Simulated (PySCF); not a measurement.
Gas-phase reaction: Al(CH3)2OH = AlH + O + C2H6

Energies from PySCF, thermal terms from the rigid-rotor harmonic-oscillator model, ideal gas at 1 bar. † marks an energy on the PBE0/def2-TZVP geometry and frequencies. MP2 and CCSD(T) freeze the core. Open shells (unrestricted): O (multiplicity 3, electronic degeneracy 9); the rest are closed-shell singlets. Spin-orbit splitting is ignored; it lowers the true energy and changes the entropy of O. B3LYP is the form with VWN-RPA correlation. Methyl groups turn as free rotors in Al(CH3)2OH. Al(CH3)2OH: computed as isolated molecules; such fragments, hydroxides, amides, oligomers or adducts are transient or little studied in the gas. MP2 isn't extrapolated to the basis-set limit; its ΔH°(298 K) is 758.3 kJ in def2-SVP and 820.9 kJ in def2-TZVPP. CCSD(T) isn't extrapolated to the basis-set limit. The harmonic model lacks anharmonicity and excited electronic states, which grow with temperature; levels with a mode under 35 cm⁻¹ are left out. Internal rotation in C2H6 is treated as a harmonic vibration of one conformer, which makes the entropy rough.

ΔH° and ΔS° at 298 K: B3LYP/def2-TZVP† 754 kJ, 232 J/K; BLYP/def2-TZVP† 758 kJ, 232 J/K; CCSD(T)/def2-SVP† 696 kJ, 232 J/K; HF/def2-TZVP† 524 kJ, 232 J/K; M06-2X/def2-TZVP† 793 kJ, 232 J/K; MP2/def2-SVP† 758 kJ, 232 J/K.

With the heat capacities included, give log10 K (1 bar) at 600, 800, 1200, 1600, 2000 K from B3LYP/def2-TZVP†, BLYP/def2-TZVP†, CCSD(T)/def2-SVP†, HF/def2-TZVP†, M06-2X/def2-TZVP†, MP2/def2-SVP†.


```csv
T (K),B3LYP/def2-TZVP†,BLYP/def2-TZVP†,CCSD(T)/def2-SVP†,HF/def2-TZVP†,M06-2X/def2-TZVP†,MP2/def2-SVP†
600,-53.6,-54.0,-48.6,-33.6,-57.0,-54.0
800,-37.3,-37.6,-33.5,-22.2,-39.8,-37.6
1200,-21.0,-21.2,-18.5,-11.0,-22.7,-21.2
1600,-12.9,-13.0,-11.0,-5.4,-14.2,-13.0
2000,-8.0,-8.2,-6.5,-2.0,-9.1,-8.2
```
